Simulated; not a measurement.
# Relaxing Zr₃Tl

Computed with an electronic-structure code, DFT PBE, scalar-relativistic, plane waves, PAW.

The start puts Zr₃Tl on the BiF3 (D0_3) structure type (Fm-3m, No. 225), with Tl in place of Bi, Zr in place of F, at a guessed volume.

The final relaxation ran on this input, with the default PAW datasets:

```yaml
crystal:
  lattice:
    - [0.0, 3.5606357656, 3.5606357656]
    - [3.5606357656, 0.0, 3.5606357656]
    - [3.5606357656, 3.5606357656, 0.0]
  atoms:
    - { symbol: Zr, position: [0.5, 0.5, 0.5] }
    - { symbol: Zr, position: [0.25, 0.25, 0.25] }
    - { symbol: Zr, position: [0.75, 0.75, 0.75] }
    - { symbol: Tl, position: [0.0, 0.0, 0.0] }
basis:
  ecutwfc: 420
kpoints:
  mp_grid: { grid: [12, 12, 12] }
hamiltonian:
  xc: pbe
scf:
  occupations: { method: gaussian, width: 0.1 }
output:
  forces: true
  stress: true
  eigenvalues: true
  write_density: true
  write_potential: true
  elf: true
  volumetric_format: npy
relax:
  adjacent_minimum: "off"
  f_tol: 0.01
  max_steps: 80
  cell: { stress_tol: 0.05 }
```

Launched as:

```bash
dft run input.yaml --threads 1 --pin off --max-ram 2560MiB --backend cpu --events-out ev --progress --plain --runs-dir out
```

It took 51 s on 1 thread of Arm Neoverse V1, with other jobs on the host, peak memory 0.47 GiB.

The program printed at the end:

```
SCF converged after 7 iterations
Free energy (F): -23995.465007 eV
Harris-Foulkes:  -23995.465007 eV  (|F-HF|=3.64e-12)
Internal energy: -23995.434689 eV  (E = F + TS)
E sigma→0 (E₀):  -23995.449848 eV
Entropy (-TS):   -0.030319 eV (-7.580 meV/atom)
Fermi energy:    14.209155 eV
--- Per-component energies (eV) ---
  E_band       = -220.477138
  E_kinetic    = 1336.995771
  E_local      = -2573.850673  (includes V_loc(G=0)·N_el)
  E_nonlocal   = 558.961129
  E_hartree    = 846.347139
  E_xc         = -714.838401
  E_vxc        = -714.578045  (∫ρ·V_xc dr)
  E_paw        = -19030.672174  (= ΣΔE_a)
  E_vpaw       = -520.699704  (= ΣTr[D̂ρ^β])
  E_aug_tail   = 0.000108  (compensation charges beyond the density's cutoff)
  E_ewald      = -4418.377587
  E_smearing   = -0.030319  (= −TS)
  E_closure    =  0.000000  (closes the sum)
  Σ components = -23995.465007   (vs F -23995.465007, Δ=0.00e0)
--- Forces (eV/Å), atoms counted from 1 ---
  atom   1  Zr     0.00000000     0.00000000     0.00000000
  atom   2  Zr     0.00000000     0.00000000     0.00000000
  atom   3  Zr     0.00000000     0.00000000     0.00000000
  atom   4  Tl     0.00000000     0.00000000     0.00000000
  max |Σ_I F_I| component: 4.63e-17 eV/Å
--- Stress (GPa, compression-positive) ---
       -0.000211       0.000000       0.000000
        0.000000      -0.000211       0.000000
        0.000000       0.000000      -0.000211
  P = ⅓ Tr σ = -0.0002 GPa (-0.002 kbar)
--- Relaxed structure (3 steps of the walk, 2 accepted, 1 SCFs on fresh bases) ---
  F+E_penalty+E_count = -23995.46500724 eV   max|allowed force component| = 7.401e-17 eV/Å   (the final SCF, on the basis selected at the relaxed cell)
  cell:  # Å, volume = 90.3769 Å³
    - [0.000000, 3.561852, 3.561852]
    - [3.561852, 0.000000, 3.561852]
    - [3.561852, 3.561852, 0.000000]
  atoms:
    - { symbol: Zr, position: [0.5, 0.5, 0.5] }
    - { symbol: Zr, position: [0.25, 0.25, 0.25] }
    - { symbol: Zr, position: [0.75, 0.75, 0.75] }
    - { symbol: Tl, position: [0.000000, 0.000000, 0.000000] }
```

Total energies depend on the potentials used, so only differences within one code and one set of settings carry meaning.

The result has space group Fm-3m (No. 225). Around Zr on Wyckoff site b (1 atom of the primitive cell) lie 8 Zr at 3.08 Å and 6 Tl at 3.56 Å; around Zr on Wyckoff site c (2 atoms of the primitive cell) lie 4 Tl at 3.08 Å, 4 Zr at 3.08 Å and 6 Zr at 3.56 Å; Tl is coordinated by 8 Zr at 3.08 Å and 6 Zr at 3.56 Å.

Against the elements it lies at 0.05 eV/atom. Formation energies are uncorrected and refer to the elements' standard structures at the same level.

For metals, differences of a few meV/atom aren't resolved. Spin–orbit coupling is left out.

Symmetry constrained the relaxation, so the result can be a saddle point.